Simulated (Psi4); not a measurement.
**C2H5O− (ethanolate) at OMP2/def2-SVPD (density fitting for correlation)**

Aim: the energy change on altering one bond length of C2H5O− (ethanolate) at OMP2/def2-SVPD (density fitting for correlation), from 2 runs. Input form: a Python script.

Program for the calculation: Psi4 1.11.

### 1 The structure to begin with

C2H5O− has 8 atoms, charge -1, and is taken as a singlet. SMILES: `CC[O-]`. The coordinates come from a PBE0-D4/def2-TZVPD relaxation.

Bond lengths: C1–C2 1.548 Å, C2–O3 1.325 Å, C1–H4 1.103 Å, C1–H5 1.097 Å, C1–H6 1.097 Å, C2–H7 1.138 Å, C2–H8 1.138 Å. Some angles: C1–C2–O3 114.4°, C1–C2–H7 104.5°, C1–C2–H8 104.5°, O3–C2–H7 114.8°, O3–C2–H8 114.8°, C2–C1–H4 112.2°, C2–C1–H5 109.5°, C2–C1–H6 109.5°, H7–C2–H8 102.5°, H4–C1–H5 108.9°.

### 2 The energy at OMP2/def2-SVPD (density fitting for correlation)

Contents of run.py:

```python
import psi4

psi4.set_memory(2200000000)
psi4.set_num_threads(1)
psi4.set_output_file('psi4.out', False)

geom = psi4.geometry("""
-1 1
C     -0.440680     0.576090    -0.258010
C      0.455590    -0.573780     0.261950
O      1.696460    -0.210870     0.553250
H     -1.463760     0.234370    -0.488810
H      0.003400     1.006710    -1.163790
H     -0.492690     1.370710     0.496300
H      0.369470    -1.383990    -0.532330
H     -0.127780    -1.019260     1.131420
symmetry c1
""")

psi4.set_options({
    'basis': 'def2-SVPD',
    'puream': True,
    'e_convergence': 1e-09,
    'd_convergence': 1e-08,
    'scf_type': 'pk',
    'num_frozen_docc': 3,
})

result = psi4.energy('omp2', molecule=geom)
print(f'omp2 energy: {result:.10f} Eh')
```

The run is started by

```console
$ python run.py
```

psi4.out:

```text
[...]
  Running in c1 symmetry.
[...]
  Nuclear repulsion =   74.411617335371673
[...]
  Multiplicity = 1
[...]
  Nalpha       = 13
  Nbeta        = 13
[...]
    Number of basis functions: 103
[...]
   @RHF iter   1:  -153.12899602180380   -5.94087e-01   6.18473e-03 DIIS/ADIIS
[...]
   @RHF iter  12:  -153.34707368473977   -3.32534e-12   4.08027e-09 DIIS
[...]
    Orbital Energies [Eh]
    ---------------------
    Doubly Occupied:
       1A    -20.209753     2A    -11.051383     3A    -11.028671
       4A     -1.002038     5A     -0.766228     6A     -0.571334
       7A     -0.406387     8A     -0.384146     9A     -0.320762
      10A     -0.300449    11A     -0.280083    12A     -0.115653
      13A     -0.112361
[...]
  @RHF Final Energy:  -153.34707368473977
   => Energetics <=
    Nuclear Repulsion Energy =             74.4116173353716732
    One-Electron Energy =                -362.4188834884816970
    Two-Electron Energy =                 134.6601924683702691
    Total Energy =                       -153.3470736847397689
[...]
 Multipole Moments:
 ------------------------------------------------------------------------------------
     Multipole            Electronic (a.u.)      Nuclear  (a.u.)        Total (a.u.)
 ------------------------------------------------------------------------------------
 L = 1.  Multiply by 2.5417464519 to convert [e a0] to [Debye]
 Dipole X            :          2.7381597           -4.2623356           -1.5241760
 Dipole Y            :         -0.2941235            0.5211216            0.2269981
 Dipole Z            :          0.8828230           -1.3881322           -0.5053092
 Magnitude           :                                                    1.6217207
[...]
	Warning: cc_lambda option is changed to TRUE
	For this residual convergence, default PCG convergence is:     1.00e-07
[...]
	DF-MP2 Total Energy (a.u.)         :  -153.86846347170581
[...]
	DF-MP2 Total Energy (a.u.)         :  -153.87870636405327
[...]
	DF-OMP2 Total Energy (a.u.)        :  -153.87870636410219
[...]
```

The script printed:

```text
omp2 energy: -153.8787063641 Eh
```

Wall time 11 s (1 thread of Intel Xeon 6975P-C (Granite Rapids), shared host); peak memory 0.4 GiB.

### 3 The distorted shape

Contents of job.py:

```python
import psi4

psi4.set_memory(2200000000)
psi4.set_num_threads(1)
psi4.core.set_output_file('c2h5o.out', False)

geom = psi4.geometry("""
-1 1
C     -2.18768302     2.82694524    -1.27360738
C      0.86094033    -1.08428706     0.49501376
O      3.20584478    -0.39848655     1.04549098
H     -4.12102403     2.18118803    -1.70975617
H     -1.34849344     3.64069911    -2.98528351
H     -2.28596768     4.32855942     0.15183194
H      0.69819711    -2.61536206    -1.00595791
H     -0.24146920    -1.92612225     2.13807393
units au
symmetry c1
no_reorient
no_com
""")

options = {'puream': True, 'e_convergence': 1e-09, 'd_convergence': 1e-08, 'scf_type': 'pk', 'num_frozen_docc': 3}
psi4.set_options(options)

e = psi4.energy('omp2/def2-SVPD')
print('E =', round(e, 9))
```

The run is started by

```console
$ python job.py
```

c2h5o.out:

```text
[...]
  Running in c1 symmetry.
[...]
  Nuclear repulsion =   61.494023737049531
[...]
  Multiplicity = 1
[...]
  Nalpha       = 13
  Nbeta        = 13
[...]
    Number of basis functions: 103
[...]
   @RHF iter   1:  -153.05927732789098   -1.31048e+00   5.59745e-03 DIIS/ADIIS
[...]
   @RHF iter  13:  -153.23506198871883   -1.33582e-11   7.90577e-09 DIIS
[...]
    Orbital Energies [Eh]
    ---------------------
    Doubly Occupied:
       1A    -20.335792     2A    -11.173043     3A    -10.993912
       4A     -1.093043     5A     -0.664546     6A     -0.646716
       7A     -0.431242     8A     -0.393062     9A     -0.312195
      10A     -0.309383    11A     -0.289655    12A     -0.212855
      13A     -0.068815
[...]
  @RHF Final Energy:  -153.23506198871883
   => Energetics <=
    Nuclear Repulsion Energy =             61.4940237370495311
    One-Electron Energy =                -335.6096563023129420
    Two-Electron Energy =                 120.8805705765445708
    Total Energy =                       -153.2350619887188259
[...]
 Multipole Moments:
 ------------------------------------------------------------------------------------
     Multipole            Electronic (a.u.)      Nuclear  (a.u.)        Total (a.u.)
 ------------------------------------------------------------------------------------
 L = 1.  Multiply by 2.5417464519 to convert [e a0] to [Debye]
 Dipole X            :        -10.9720406           10.3875449           -0.5844958
 Dipole Y            :        -14.5185468           12.8770189           -1.6415278
 Dipole Z            :         -0.0960913            0.2812744            0.1851831
 Magnitude           :                                                    1.7522961
[...]
	Warning: cc_lambda option is changed to TRUE
	For this residual convergence, default PCG convergence is:     1.00e-07
[...]
	DF-MP2 Total Energy (a.u.)         :  -153.77551294226996
[...]
	DF-MP2 Total Energy (a.u.)         :  -153.79281632310469
[...]
	DF-OMP2 Total Energy (a.u.)        :  -153.79281632315229
[...]
```

Standard output:

```text
E = -153.792816323
```

Wall time 9.9 s (1 thread of Intel Xeon 6975P-C (Granite Rapids), shared host); peak memory 0.4 GiB.

### 4 What came out

Level: OMP2/def2-SVPD (density fitting for correlation), 3 core orbitals frozen.

```
                                                              quantity          value
                                             first shape: total energy  -153.87871 Eh
                      first shape: HOMO energy (Hartree–Fock orbitals)       -3.06 eV
                      first shape: LUMO energy (Hartree–Fock orbitals)        6.88 eV
    first shape: HOMO–LUMO gap (to an unbound level, set by the basis)        9.94 eV
              first shape: correlation energy (3 core orbitals frozen)     -531.6 mEh
                                         distorted shape: total energy  -153.79282 Eh
                  distorted shape: HOMO energy (Hartree–Fock orbitals)       -1.87 eV
                  distorted shape: LUMO energy (Hartree–Fock orbitals)        6.70 eV
distorted shape: HOMO–LUMO gap (to an unbound level, set by the basis)        8.57 eV
          distorted shape: correlation energy (3 core orbitals frozen)     -557.8 mEh
     energy change with the C1–C2 bond stretched from 1.548 to 2.786 Å       2.337 eV
```

In words: With the C1–C2 bond stretched from 1.548 to 2.786 Å the energy rises by 2.34 eV (54 kcal/mol). The first shape isn't relaxed at this level, so the change isn't measured from a minimum. With no_com the log's rotational constants are taken about the origin, not the centre of mass, so they aren't the molecule's.
